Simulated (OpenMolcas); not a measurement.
**C2H5O (ethoxy radical): a chain of runs**

Wanted: a single-point energy (UHF/ANO-L-MB), then the energy (CASSCF(9,9)/ANO-L-VDZP), then a single-point energy (CASPT2(9,9)/ANO-L-VDZP) of C2H5O (ethoxy radical). 

The results are computed with OpenMolcas 26.06.

### Step 1. The structure to begin with

C2H5O: 8 atoms, total charge 0, spin state doublet. SMILES: `CC[O]`. The coordinates come from a PBE0-D4/def2-TZVP relaxation.

Bond lengths: C1–C2 1.515 Å, C2–O3 1.356 Å, C1–H4 1.093 Å, C1–H5 1.092 Å, C1–H6 1.092 Å, C2–H7 1.108 Å, C2–H8 1.108 Å. Some angles: C1–C2–O3 115.9°, C1–C2–H7 111.7°, C1–C2–H8 111.7°, O3–C2–H7 107.2°, O3–C2–H8 107.0°, C2–C1–H4 110.8°, C2–C1–H5 110.5°, C2–C1–H6 110.5°, H7–C2–H8 102.4°, H4–C1–H5 108.4°.

### Step 2. The energy at UHF/ANO-L-MB (run 1)

The input, step1.inp:

```
&GATEWAY
Coord
8
bohr
C     -0.84810908     1.12268629    -0.49983256
C      0.74228442    -1.05938047     0.45315632
O      3.16812585    -0.49775386     1.05824663
H     -2.76788185     0.49756489    -0.93579238
H     -0.02059801     1.92468606    -2.21097957
H     -0.95582347     2.61197945     0.92350916
H      0.79784237    -2.63560103    -0.92407607
H     -0.11584021    -1.96399236     2.13557949
Basis
ANO-L-MB
Group
NoSym
&SEWARD
&SCF
UHF
Spin
2
PrOrbitals
0
```

The run is started by

```
export MOLCAS_MEM=1860
pymolcas step1.inp > step1.log
```

The log of the run:

```text
--- Start Module: gateway ---
[...]
--- Stop Module: gateway /rc=_RC_ALL_IS_WELL_ ---
--- Start Module: seward ---
[...]
      Basis functions           20
--- Stop Module: seward /rc=_RC_ALL_IS_WELL_ ---
[...]
--- Start Module: scf ---
[...]
       Convergence after  16 Iterations
[...]
::    Total SCF energy                               -153.2133291115
[...]
      Total spin, S                                     0.5022383133
[...]
      Total electronic charge=   25.000000
      Total            charge=   -0.000000
[...]
      Dipole Moment (debye):
      Origin of the operator (angstrom)=    0.5443   -0.0795    0.1803
                   X= -1.5986E+00               Y= -5.0718E-01               Z= -3.6653E-01           Total=  1.7167E+00
      Quadrupole Moment (debye*angstrom):
[...]
--- Stop Module: scf /rc=_RC_ALL_IS_WELL_ ---
[...]
```

Run time: 2.4 s. Hardware: 1 thread of Arm Neoverse V1, shared host; peak memory 0.37 GiB.

### Step 3. A single-point energy at CASSCF(9,9)/ANO-L-VDZP (RICD fitting) (run 2)

The input, step2.inp:

```
&gateway
  coord
  8
  bohr
  C     -0.84810908     1.12268629    -0.49983256
  C      0.74228442    -1.05938047     0.45315632
  O      3.16812585    -0.49775386     1.05824663
  H     -2.76788185     0.49756489    -0.93579238
  H     -0.02059801     1.92468606    -2.21097957
  H     -0.95582347     2.61197945     0.92350916
  H      0.79784237    -2.63560103    -0.92407607
  H     -0.11584021    -1.96399236     2.13557949
  basis=ANO-L-MB
  group=NoSym

&seward

&rasscf
  fileorb=$CurrDir/step1.UnaOrb
  spin=2
  nactel=9 0 0
  inactive=8
  ras2=9
  orblisting=Nothing
>>> COPY $Project.RunFile RUNFIL1
>>> COPY $Project.RasOrb INPORB

&gateway
  coord
  8
  bohr
  C     -0.84810908     1.12268629    -0.49983256
  C      0.74228442    -1.05938047     0.45315632
  O      3.16812585    -0.49775386     1.05824663
  H     -2.76788185     0.49756489    -0.93579238
  H     -0.02059801     1.92468606    -2.21097957
  H     -0.95582347     2.61197945     0.92350916
  H      0.79784237    -2.63560103    -0.92407607
  H     -0.11584021    -1.96399236     2.13557949
  basis=ANO-L-VDZP
  group=NoSym
  ricd

&seward
>>> COPY $Project.RunFile RUNFIL2

&expbas

&rasscf
  fileorb=$Project.ExpOrb
  spin=2
  nactel=9 0 0
  inactive=8
  ras2=9
  orblisting=Nothing
  orbappear=Compact
```

The run is started by

```
export MOLCAS_MEM=1860
pymolcas step2.inp > step2.log
```

The log of the run:

```text
--- Start Module: gateway ---
[...]
--- Stop Module: gateway /rc=_RC_ALL_IS_WELL_ ---
[...]
      Basis functions           20
[...]
      Number of active orbitals                  9
[...]
      Spin quantum number                      0.5
[...]
      Active orbitals                            9
[...]
      Number of CSFs                          8820
[...]
      Number of root(s) required                 1
[...]
      Convergence after 13 iterations
[...]
      printout of CI-coefficients larger than  0.05 for root  1
      energy=    -153.286593
      conf/sym  111111111     Coeff  Weight
             1  2222u0000  -0.97698 0.95449
           170  2220u2000  -0.07344 0.00539
           237  2202u0200  -0.06489 0.00421
           297  2022u0002  -0.06686 0.00447
      Natural orbitals and occupation numbers for root  1
      sym 1:   1.985648   1.979311   1.974408   1.973306   1.001327   0.025025   0.023538   0.019813   0.017625
      ************************************************************************************************************************
      *                                                    Final results                                                     *
[...]
::    RASSCF root number  1 Total energy:   -153.28659308
[...]
      Basis functions           67
[...]
--- Start Module: expbas ---
[...]
--- Stop Module: expbas /rc=_RC_ALL_IS_WELL_ ---
--- Start Module: rasscf ---
[...]
      Convergence after 12 iterations
[...]
      Natural orbitals and occupation numbers for root  1
      sym 1:   1.983898   1.979047   1.974497   1.974189   1.001776   0.025313   0.023114   0.020180   0.017987
      ************************************************************************************************************************
      *                                                    Final results                                                     *
[...]
::    RASSCF root number  1 Total energy:   -153.59578403
[...]
      Total electronic charge=   25.000000
      Total            charge=   -0.000000
[...]
      Dipole Moment (debye):
      Origin of the operator (angstrom)=    0.5443   -0.0795    0.1803
                   X= -1.9060E+00               Y= -3.5436E-01               Z= -4.9324E-01           Total=  2.0004E+00
      Quadrupole Moment (debye*angstrom):
[...]
--- Stop Module: rasscf /rc=_RC_ALL_IS_WELL_ ---
[...]
```

It took 7.8 s on 1 thread of Arm Neoverse V1, shared host; peak memory 0.37 GiB.

### Step 4. The energy at CASPT2(9,9)/ANO-L-VDZP (RICD fitting, ipea shift 0.25 Eh, pt2 variant SS) (run 3)

The input, step3.inp:

```
* C2H5O CASPT2

&GATEWAY
  Coord
  8
  bohr
  C     -0.84810908     1.12268629    -0.49983256
  C      0.74228442    -1.05938047     0.45315632
  O      3.16812585    -0.49775386     1.05824663
  H     -2.76788185     0.49756489    -0.93579238
  H     -0.02059801     1.92468606    -2.21097957
  H     -0.95582347     2.61197945     0.92350916
  H      0.79784237    -2.63560103    -0.92407607
  H     -0.11584021    -1.96399236     2.13557949
  Basis=ANO-L-VDZP
  Group=NoSym
  RICD

&SEWARD

&RASSCF
  FileOrb=$CurrDir/step2.RasOrb
  Spin=2
  Nactel=9 0 0
  Inactive=8
  Ras2=9
  OrbListing=Nothing
  OrbAppear=Compact

&CASPT2
  Imaginary=0.2
```

The run is started by

```
export MOLCAS_MEM=1860
pymolcas step3.inp > step3.log
```

The log of the run:

```text
--- Start Module: gateway ---
[...]
--- Stop Module: gateway /rc=_RC_ALL_IS_WELL_ ---
[...]
      Basis functions           67
[...]
--- Start Module: rasscf ---
[...]
      Number of active orbitals                  9
[...]
      Spin quantum number                      0.5
[...]
      Active orbitals                            9
[...]
      Number of CSFs                          8820
[...]
      Number of root(s) required                 1
[...]
      Convergence after  6 iterations
[...]
      printout of CI-coefficients larger than  0.05 for root  1
      energy=    -153.595784
      conf/sym  111111111     Coeff  Weight
             1  2222u0000  -0.97697 0.95447
           170  2220u2000  -0.07274 0.00529
           237  2202u0200  -0.06277 0.00394
           297  2022u0002  -0.05418 0.00294
      Natural orbitals and occupation numbers for root  1
      sym 1:   1.983899   1.979047   1.974497   1.974189   1.001776   0.025313   0.023113   0.020180   0.017987
      ************************************************************************************************************************
      *                                                    Final results                                                     *
[...]
::    RASSCF root number  1 Total energy:   -153.59578403
[...]
      Total electronic charge=   25.000000
      Total            charge=   -0.000000
[...]
      Dipole Moment (debye):
      Origin of the operator (angstrom)=    0.5443   -0.0795    0.1803
                   X= -1.9061E+00               Y= -3.5434E-01               Z= -4.9323E-01           Total=  2.0005E+00
      Quadrupole Moment (debye*angstrom):
[...]
--- Stop Module: rasscf /rc=_RC_ALL_IS_WELL_ ---
[...]
--- Start Module: caspt2 ---
[...]
      E2 (Variational):          -0.3568707094
      Total energy:            -153.9526547397
[...]
      Reference weight:           0.89930
[...]
::    CASPT2 Root  1     Total energy:   -153.95265474
[...]
--- Stop Module: caspt2 /rc=_RC_ALL_IS_WELL_ ---
[...]
```

It took 7.8 s on 1 thread of Arm Neoverse V1, shared host; peak memory 0.083 GiB.

### Step 5. Outcome

```
                                                     quantity          value
                            run 1, UHF/ANO-L-MB: total energy  -153.21333 Eh
                           run 1, UHF/ANO-L-MB: dipole moment         1.72 D
      run 1, UHF/ANO-L-MB: HOMO energy (highest over α and β)      -13.26 eV
       run 1, UHF/ANO-L-MB: LUMO energy (lowest over α and β)        3.74 eV
                                    run 1, UHF/ANO-L-MB: ⟨S²⟩          0.754
                  run 2, CASSCF(9,9)/ANO-L-VDZP: total energy  -153.59578 Eh
run 2, CASSCF(9,9)/ANO-L-VDZP: dipole moment (CASSCF density)         2.00 D
                  run 3, CASPT2(9,9)/ANO-L-VDZP: total energy  -153.95265 Eh
run 3, CASPT2(9,9)/ANO-L-VDZP: dipole moment (CASSCF density)         2.00 D
```

Mulliken charges (run 1, UHF/ANO-L-MB) run from -0.69 on C1 to +0.24 on H8.
